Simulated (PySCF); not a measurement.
Acid–base and redox partners of C=CC#N. Isolated molecules, 0 K electronic values unless said otherwise. One relaxed conformer stands for each flexible species; it need not be the lowest. Strings in code marks are SMILES.

The brightest of the four lowest singlets (TDA) from two functionals at the same geometries (r2SCAN-D4/def2-TZVP), both in PySCF: PBE-D3(BJ)/def2-TZVP and r2SCAN-D4/def2-TZVP. Excitations are Tamm–Dancoff values on a coarser integration grid. The basis has no diffuse functions, so Rydberg states are missing or too high.

| species | r2SCAN-D4/def2-TZVP (eV) |
|---|---|
| neutral parent (`C=CC#N`) | 6.60 |
| proton added at C1 (`C[CH+]C#N` (not the most basic site)) | 5.83 |
| proton added at N4 (`C=CC#[NH+]`) | 6.86 |

Problem. What does PBE-D3(BJ)/def2-TZVP give for each?

Solution. 
- neutral parent (`C=CC#N`): 6.37
- proton added at C1 (`C[CH+]C#N` (not the most basic site)): 5.67
- proton added at N4 (`C=CC#[NH+]`): 6.65
Over these rows, drawn at random from the members with no instability flagged (it was tested for open shells, ions and some series alone), PBE minus r2SCAN-D4: mean -0.20 eV, from -0.22 eV to -0.16 eV.
